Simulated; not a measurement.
Breaking the Al1–H2 bond in AlH3 (SMILES [AlH3]) (multiplicity 1 held, fragments rigid). Energies count from the point at 1.580 Å.
Geometry at that point (charge 0, multiplicity 1):
```xyz
4

Al     0.0000     0.0000     0.0000
H      1.5733    -0.1462    -0.0016
H     -0.9132    -1.2895     0.0010
H     -0.6601     1.4356     0.0006
```

Unrestricted levels (U-) break spin symmetry where that is lower. Full CI gives the lowest state of the spin. Levels need not reach the same state.

Correlated levels freeze the cores.

Run with an electronic-structure code (Gaussian orbitals).

Question: What energy at R = 5.056 Å does U-CCSD/cc-pV(D+d)Z give?

Answer: 84.2 kcal/mol

Doubts at one or more of the structures used: a spin-contaminated determinant (U-CCSD/cc-pV(D+d)Z).

The program is a first-principles code.
